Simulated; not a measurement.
Molecule: C3H10Cl2Si2 (charge 0, singlet). SMILES: [Si](C)([SiH](Cl)Cl)(C)C
Geometry from a B3LYP-D3(BJ)/def2-TZVP optimisation:
```
Si
C 1 1.8760
H 2 1.0913 1 111.05
H 2 1.0913 3 107.97 1 121.97
H 2 1.0929 3 108.08 4 116.68
C 1 1.8782 2 111.11 3 177.88
H 6 1.0914 1 111.03 2 -58.53
H 6 1.0918 7 108.01 1 122.58
H 6 1.0930 7 107.96 8 116.30
C 1 1.8782 2 111.11 3 -57.74
H 10 1.0914 1 111.04 2 58.53
H 10 1.0918 11 108.01 1 -122.58
H 10 1.0930 11 107.95 12 -116.30
Si 1 2.3434 2 106.57 3 60.08
H 14 1.4791 1 117.97 2 -179.79
Cl 14 2.0777 15 105.98 1 -122.39
Cl 14 2.0777 15 105.98 16 -115.22
```
Charge 0, spin multiplicity 1.


Quantity: enthalpy of formation at 298 K (from the atomisation energy, B3LYP-D3(BJ)/def2-TZVP harmonic zero-point and thermal terms from the program, and the atoms' enthalpies of formation in the G2/97 table, which holds older values for B and Si; no spin-orbit terms, and no core term in the frozen-core levels), in kJ/mol. Valence correlation only, unless marked. UHF or UKS for open shells. Spin-orbit coupling is left out. Non-relativistic. The coupled-cluster limit lacks core correlation, which all-electron functionals hold. Basis-set limits of correlation are two-point, X^-3; Hartree-Fock from the larger set. [CCSD(T)-MP2]/basis is that difference in the basis named.

```tsv
level	program	enthalpy of formation at 298 K (kJ/mol)
HF/6-31G	unnamed code	1473.8
HF/aug-cc-pV(T+d)Z	unnamed code	997.0
PBE-D3(BJ)/def2-TZVPD	unnamed code + dftd3	-527.3
BLYP-D3(BJ)/def2-TZVPD	unnamed code + dftd3	-397.3
```

Question: What does RI-MP2/CBS(aug-cc-pV(T+d)Z,aug-cc-pV(Q+d)Z)+[CCSD(T)-MP2]/aug-cc-pV(T+d)Z give?

Answer: -481.1 kJ/mol
